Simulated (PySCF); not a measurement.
# `CC#CP1C=C1`: 4 charge schemes on one density

Species: C5H5P.
Structure used (GFN2-xTB), in Å, numbered top down from 1:
```
atom  x, y, z in Å
C1    -2.564    0.026   -0.134
C2    -1.178   -0.296    0.121
C3    -0.008   -0.526    0.303
P4     1.656   -1.022    0.682
C5     2.555   -0.224   -0.713
C6     2.549    0.551    0.340
H7    -3.110    0.084    0.808
H8    -3.017   -0.745   -0.757
H9    -2.639    0.985   -0.647
H10    2.889   -0.320   -1.722
H11    2.874    1.489    0.732
```

Density: PBE0/pcSseg-1 (PySCF); schemes: Mulliken, IAO, Hirshfeld and ESP-fitted. Geometry: GFN2-xTB; no solvent, vibrations or thermal averaging.

Question: What partial charge does each atom carry?

Answer: In e:

| atom | environment | Mulliken | IAO | Hirshfeld | ESP-fitted |
| --- | --- | --- | --- | --- | --- |
| C1 | propargylic carbon | -0.170 | -0.438 | -0.095 | -0.548 |
| C2 | alkyne carbon | -0.251 | -0.019 | -0.040 | +0.071 |
| C3 | alkyne carbon | -0.316 | -0.339 | -0.164 | -0.131 |
| P4 | phosphine phosphorus | +0.462 | +0.495 | +0.124 | -0.013 |
| C5 | alkene CH carbon | -0.195 | -0.290 | -0.079 | -0.179 |
| C6 | alkene CH carbon | -0.195 | -0.290 | -0.079 | -0.167 |
| H7 | methyl hydrogen | +0.151 | +0.173 | +0.062 | +0.194 |
| H8 | methyl hydrogen | +0.151 | +0.174 | +0.062 | +0.196 |
| H9 | methyl hydrogen | +0.151 | +0.173 | +0.062 | +0.189 |
| H10 | vinylic hydrogen | +0.105 | +0.180 | +0.074 | +0.196 |
| H11 | vinylic hydrogen | +0.105 | +0.180 | +0.073 | +0.191 |

Mean size of the charges over all atoms: IAO 0.250 e, Mulliken 0.205 e, ESP-fitted 0.189 e, Hirshfeld 0.083 e. Each set sums to the total charge, 0, to within 0.001 e. The Hirshfeld scheme weights the molecular density at each point by an atom's share of the summed free-atom densities. The Mulliken scheme counts on each atom the diagonal of the density matrix times the overlap matrix over that atom's basis functions.

Lowest charge. The schemes don't all agree: Mulliken C3 (-0.316); IAO C1 (-0.438); Hirshfeld C3 (-0.164); ESP-fitted C1 (-0.548).

Highest charge. The schemes don't all agree: Mulliken P4 (+0.462); IAO P4 (+0.495); Hirshfeld P4 (+0.124); ESP-fitted H8 and H10 (+0.196).

Question: How closely do the schemes follow one another over all atoms?

Answer: Correlation coefficient and root-mean-square difference: IAO with Hirshfeld 0.95, 0.199 e; Mulliken with Hirshfeld 0.94, 0.148 e; Mulliken with IAO 0.91, 0.120 e; IAO with ESP-fitted 0.77, 0.179 e; Hirshfeld with ESP-fitted 0.72, 0.175 e; Mulliken with ESP-fitted 0.54, 0.219 e.

Question: Sum the charges by element, for elements with more than one atom.

Answer: 
| element | atoms | Mulliken | IAO | Hirshfeld | ESP-fitted |
| --- | --- | --- | --- | --- | --- |
| C | 5 | -1.126 | -1.375 | -0.457 | -0.953 |
| H | 5 | +0.664 | +0.880 | +0.333 | +0.966 |

Question: How many electrons does the Hirshfeld scheme count on P4?

Answer: Z − q = 15 − (+0.124) = 14.876.

The run behind these numbers computed NMR shieldings as well. The run took 18 s of wall time on one thread of an Arm Neoverse N1, no GPU (shared host).
